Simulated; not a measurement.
A nudged elastic band was laid between two geometries of CH₅SSi (8 atoms, charge 0, multiplicity 2).

Method: UKS BLYP-D4/6-31G.

* movable images: 5
* climbing image: yes
* spring: 5.0 eV/Å²
* optimiser: quadratic models (default)
* start path: through a guess of the saddle point
* force threshold: 0.03 eV/Å
* iteration limit: 60
* end points: relaxed

Initial state:

```xyz
8
Properties=species:S:1:pos:R:3
C -0.932 1.010 -0.305
S 0.723 0.815 0.660
Si 1.394 -1.237 -0.042
H -1.589 0.157 -0.096
H -0.721 1.091 -1.379
H -1.383 1.940 0.065
H 2.415 -1.661 1.003
H 0.186 -2.172 0.038
```

Final state:

```xyz
8
Properties=species:S:1:pos:R:3
C -0.968 0.988 -0.243
S 0.686 0.799 0.725
Si 0.984 -1.449 0.613
H -1.781 0.520 0.327
H -0.873 0.533 -1.237
H -1.139 2.068 -0.331
H 2.462 -1.637 0.922
H 0.722 -1.878 -0.831
```

(1) What changes between the two ends?

(2) What energy profile does the band end with?

(3) What is the geometry of the highest image?

(4) What are the harmonic wavenumbers there?

Results:

(1) No bond is made or broken. The height of Si3 over the plane of its neighbours goes from 0.64 to -0.64 Å. The two ends are copies of one structure, up to a mirror image or an exchange of like atoms. The height can change sign by an inversion or by a turn that exchanges like atoms.

(2) It converged. The highest image is number 3 of 0 to 6, 40.3 kJ/mol above the ends, which have the same energy within 2 meV. A vibrational analysis at the climbing image gives one clearly imaginary mode, 625i cm⁻¹: a first-order saddle point. Limits of this set-up: no polarisation functions.

| image | path coordinate (Å) | energy (kJ/mol) | height of Si3 over the plane of its neighbours (Å) |
| --- | --- | --- | --- |
| 0 | 0.00 | 0.0 | 0.64 |
| 1 | 0.48 | 2.0 | 0.62 |
| 2 | 0.96 | 10.6 | 0.49 |
| 3 | 1.43 | 40.3 | 0.00 |
| 4 | 2.21 | 7.4 | -0.59 |
| 5 | 2.99 | 1.6 | -0.63 |
| 6 | 3.77 | 0.0 | -0.64 |

(3) 
```xyz
8
Properties=species:S:1:pos:R:3:forces:R:3
C -0.912 1.056 -0.342 0.00 0.00 0.00
S 0.434 0.722 1.014 0.00 0.00 0.00
Si 1.178 -1.303 0.452 -0.01 0.00 0.01
H -1.651 0.246 -0.338 0.00 0.00 0.00
H -0.427 1.146 -1.322 0.00 0.00 0.00
H -1.382 2.004 -0.051 0.00 0.00 0.00
H 2.649 -1.499 0.252 0.00 0.00 0.00
H 0.202 -2.430 0.279 0.00 0.00 0.00
```

(4) 625i, 105, 132, 188, 448, 515, 582, 843, 950, 967, 1337, 1475, 1479, 2134, 2197, 3011, 3119, 3125 cm⁻¹.

Run time: 4.7 min on 1 thread of Intel(R) Xeon(R) Processor @ 2.70GHz, on a shared host, peak memory 0.12 GiB.
